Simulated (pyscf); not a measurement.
**Routes from F–Si(SiH₂•)(SiH₃)–SiH₃ + hydrogen (H₂)**

The steps listed break at most two bonds and form at most two. Each was searched with GFN2-xTB (tblite) first. Single points on ωB97X-D3(BJ)/def2-SVP structures (PySCF, gas phase). Energies: ωB97M-D3(BJ)/def2-TZVP, eV, from the separated reactants, doublet surface; ΔG‡ with ideal gas, 1 atm, RRHO with modes under 100 cm⁻¹ raised to 100, one conformer, R ln 2 for chiral ones without a mode under 150 cm⁻¹.

| products | type | ΔE‡ | ΔE | ΔG‡ 298 K | ΔG‡ 900 K | ν‡ (cm⁻¹) |
|---|---|---|---|---|---|---|
| F–Si(SiH₃)(SiH₃)–SiH₃ + H• | hydrogen abstraction | 0.85 | +0.68 | 1.10 | 1.80 | 879i |
| H₃Si–Si•(SiH₃)–SiH₃ + HF | concerted two-bond exchange | 2.22 | +0.69 | 2.65 | 3.53 | 1601i |

Plain bond fissions and candidates not yet searched are not listed, and one of them may be faster. Each barrier is that of the saddle found; lower ones may exist.
